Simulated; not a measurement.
`Fc1cccc(F)c1` + H₂ → `Fc1ccccc1` + H–F at 700 K and 1 bar (hydrogenolysis of a C–F bond).

Gas-phase electronic energies from the program, PBE0-D4/def2-TZVP geometries. CCSD(T)/CBS is the MP2 limit (def2-TZVPP, def2-QZVPP) plus CCSD(T) − MP2 in def2-TZVPP, frozen cores. This one scheme is used for every species.

```json
{"species": "`Fc1cccc(F)c1`", "CCSD(T)/CBS energy (Eh)": "-430.29084", "H − E (kJ/mol)": "302.4", "S (J/(mol·K))": "446.4"}
{"species": "H₂", "CCSD(T)/CBS energy (Eh)": "-1.17544", "H − E (kJ/mol)": "46.8", "S (J/(mol·K))": "155.3"}
{"species": "`Fc1ccccc1`", "CCSD(T)/CBS energy (Eh)": "-331.10865", "H − E (kJ/mol)": "317.0", "S (J/(mol·K))": "418.7"}
{"species": "H–F", "CCSD(T)/CBS energy (Eh)": "-100.39570", "H − E (kJ/mol)": "45.2", "S (J/(mol·K))": "198.5"}
```

H − E and S are ideal-gas, rigid-rotor, harmonic terms from PBE0-D4/def2-TZVP. For small species the MP2-based limit differs from directly extrapolated CCSD(T) by up to some mEh (0.8 for H₂); such offsets cancel only in part. 1 Eh = 2625.50 kJ/mol, R = 8.31446 J/(mol·K).

Problem. By hand: ΔE, ΔH, ΔS and ΔG.

Solution. ΔE = (-331.10865) + (-100.39570) − (-430.29084) − (-1.17544) = -0.03807 Eh = -100.0 kJ/mol. Δ(H − E) = 317.0 + 45.2 − 302.4 − 46.8 = 13.0, so ΔH = -87.0 kJ/mol. ΔS = 418.7 + 198.5 − 446.4 − 155.3 = 15.5 J/(mol·K). ΔG = -87.0 − 700 × (15.5)/1000 = -97.8 kJ/mol.

Problem. By hand: the equilibrium constant, and the temperature at which ΔG would vanish if ΔH and ΔS stayed fixed.

Solution. log₁₀ K = −ΔG/(RT ln 10) = 7.3. ΔH and −TΔS have one sign here, so there is no such temperature.

ΔH outweighs TΔS. A doubt of 5 kJ/mol in ΔE shifts log₁₀ K by 0.4 here. These are equilibria of isolated gas molecules and say nothing of rates. Largest T1 diagnostic: 0.012 (customary marks: 0.02 for closed shells, 0.045 for open ones).

Wall-clock times of runs on species here (2 to 12 atoms): CCSD(T)/def2-QZVPP single point (2 runs), 0.15 to 0.75 s each on 2 threads; PBE0-D4/def2-TZVP vibrational analysis (4 runs), 0.15 s to 4.7 min each on 2 to 4 threads, plus one NVIDIA H100 GPU for one of the runs. They ran on AMD EPYC 7R13 or Intel Xeon (where recorded). Some hosts and some GPUs were shared, so the times are rough. The program was a development build.
